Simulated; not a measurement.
Input for the program: R-wB97M-V/def2-TZVPPD on H2O (SMILES O). Files ending in .json are basis or fitting sets from the Basis Set Exchange.

Input:
```yaml
crystal:
  periodic: [false, false, false]
  atoms:
    - {symbol: O, position_ang: [0.26205478, -0.12402169, 0.40074233]}
    - {symbol: H, position_ang: [-0.65296147, 0.03343400, 0.14498794]}
    - {symbol: H, position_ang: [0.70210854, 0.72734177, 0.30543592]}
basis:
  gaussian:
    orbitals: def2-TZVPPD.json
hamiltonian:
  xc: {name: wB97M-V}
scf: {lower_state_search: off}
```

The head of its log:

```
WARN dft: RAYON_NUM_THREADS=2 ignored (pool sized by the plan → 2); use --threads N
Functional definition: wB97M-V
these checks for a lower state are left out or cut short: stability, starts, cluster_reference, orbital_swaps, neighbouring_geometries, increment
integrals: 0.01 GiB planned
302 factors; their error is unknown
integrals: 0.04 GiB planned
104 factors; integrals over basis functions are off by at most 2.9e-5 eV
mean field: 0.16 GiB planned
mean field evaluation 1: about -2076.7720 eV, gradient 4.4e1 eV
mean field evaluation 2: about -2076.0183 eV, gradient 5.1e1 eV
```

Q: What total energy does the run end on?

A: -76.4364 hartree.
